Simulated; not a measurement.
# H6NSi2, SMILES [SiH3][N][SiH3]: a single point in a Gaussian basis

Program: the program's Python interface.

The cells in order, each with its output:

**Cell 1**
```python
from pathlib import Path

import dft as az
import numpy as np
import pandas as pd
```

**Cell 2**
```python
BASIS = "6-31G*"
LEVEL = "mp2"
```

**Cell 3**
```python
molecule = (
    az.Crystal.molecule()
    .atom("Si", (-0.80481, 1.12665, -0.954))
    .atom("N", (0.01942, 0.00656, -0.00723))
    .atom("Si", (0.80682, -1.12705, 0.95384))
    .atom("H", (-1.84473, 0.42825, -1.72184))
    .atom("H", (0.15093, 1.76675, -1.86668))
    .atom("H", (-1.41635, 2.13482, -0.07674))
    .atom("H", (2.22877, -1.14978, 0.58446))
    .atom("H", (0.20413, -2.44677, 0.72484))
    .atom("H", (0.65582, -0.73942, 2.36335))
)
```

**Cell 4**
```python
calc = (
    molecule.calculation()
    .basis(gaussian=BASIS)
    .correlation(LEVEL)
    .spin("collinear", total=1)
    .forces()
    .orbitals()
)
result = calc.run(threads=1, pin="off", runs_dir="h6nsi2_runs")
data = result.report
```

**Cell 5**
```python
data["n_occupied"], data["n_virtual"]
```
Output:
```text
([10, 9], [44, 45])
```

**Cell 6**
```python
print(f"E = {data['free_energy_ev']:.6f} eV = {data['free_energy_ev'] / 27.211386246:.7f} Ha")
print("converged:", data["converged"], " doubts:", data["published_state_doubts"] or "none")

parts = data["correlation"]
for name in ("random_phase", "coupled_cluster", "perturbative"):
    if name in parts:
        print(f"{name:16s} {parts[name]['energy']['hartree']:12.7f} Ha")
if "second_order" in parts:
    pair = parts["second_order"]
    print(f"MP2 same spin {pair['same_spin']['hartree']:.7f} Ha, opposite spin {pair['opposite_spin']['hartree']:.7f} Ha")
```
Output:
```text
E = -17307.258694 eV = -636.0300257 Ha
converged: True  doubts: none
MP2 same spin -0.0565883 Ha, opposite spin -0.2240233 Ha
```

**Cell 7**
```python
symbols = [site.symbol for site in molecule.cartesian_sites]
print("forces (eV/A)")
for symbol, f in zip(symbols, data["forces_ev_ang"]):
    print(f"  {symbol:2s} {f[0]:9.4f} {f[1]:9.4f} {f[2]:9.4f}")
```
Output:
```text
forces (eV/A)
  Si   -0.5829    0.2436   -0.2952
  N     0.4578    0.2814   -0.0920
  Si    0.0226   -0.5575    0.4070
  H    -0.3536    0.1007   -0.3136
  H     0.2750    0.1147   -0.1953
  H    -0.2165    0.3049    0.0751
  H     0.3097    0.0352   -0.1253
  H     0.0397   -0.4632    0.1570
  H     0.0483   -0.0598    0.3823
```

**Cell 8**
```python
charges = data["charge_distribution"]
table = pd.DataFrame({"atom": symbols, "mulliken": charges["mulliken_charges_e"], "lowdin": charges["lowdin_charges_e"]})
print(table.round(3).to_string())
print("dipole (e A):", np.round(charges["dipole_moment_e_ang"], 4) + 0.0)
```
Output:
```text
  atom  mulliken  lowdin
0   Si     0.600   0.382
1    N    -0.527  -0.254
2   Si     0.600   0.382
3    H    -0.122  -0.097
4    H    -0.100  -0.071
5    H    -0.114  -0.087
6    H    -0.100  -0.071
7    H    -0.122  -0.097
8    H    -0.114  -0.087
dipole (e A): [ 0.0453  0.0235 -0.008 ]
```

**Cell 9**
```python
lines = Path(data["orbitals_path"]).read_text().splitlines()
field_of = lambda key: [line.split("=")[1].strip() for line in lines if line.startswith(key)]
orbitals = [(27.211386 * float(e), s, float(n)) for e, s, n in zip(field_of("Ene="), field_of("Spin="), field_of("Occup="))]
homo = max(e for e, _, n in orbitals if n > 0.5)
lumo = min(e for e, _, n in orbitals if n < 0.5)
for e, spin, n in sorted(orbitals):
    if homo - 10 < e < lumo + 5:
        print(f"{spin:6s} {e:10.3f} eV  occupation {n:.0f}")
```
Output:
```text
Alpha     -18.217 eV  occupation 1
Beta      -17.892 eV  occupation 1
Alpha     -15.795 eV  occupation 1
Alpha     -15.157 eV  occupation 1
Alpha     -14.673 eV  occupation 1
Beta      -14.589 eV  occupation 1
Beta      -14.300 eV  occupation 1
Alpha     -13.486 eV  occupation 1
Beta      -13.480 eV  occupation 1
Alpha     -13.244 eV  occupation 1
Beta      -13.188 eV  occupation 1
Beta      -13.186 eV  occupation 1
Alpha     -12.124 eV  occupation 1
Alpha     -11.072 eV  occupation 1
Beta      -10.301 eV  occupation 1
Beta        1.225 eV  occupation 0
Alpha       3.618 eV  occupation 0
Beta        3.765 eV  occupation 0
Alpha       4.650 eV  occupation 0
Beta        4.690 eV  occupation 0
Alpha       5.220 eV  occupation 0
Alpha       5.502 eV  occupation 0
Beta        5.583 eV  occupation 0
Alpha       5.710 eV  occupation 0
Beta        5.754 eV  occupation 0
Alpha       5.791 eV  occupation 0
Beta        5.884 eV  occupation 0
```

What to keep in mind:
- Total energies depend on the basis set; only differences at equal settings carry meaning.
- The geometry is a force-field or estimated start, not a minimum of this method, and the basis set is short of its limit.
- The Löwdin charges here are taken after orthogonalising the functions within each atom; they differ from plain Löwdin charges, and their signs can be unphysical.
- Levels such as HOMO and LUMO are orbital energies: in Hartree-Fock the gap is too wide and the LUMO hangs on the basis.
- Run time: 5.7 s on 1 thread of Arm Neoverse V1, with other jobs on the host, peak memory 0.25 GiB.
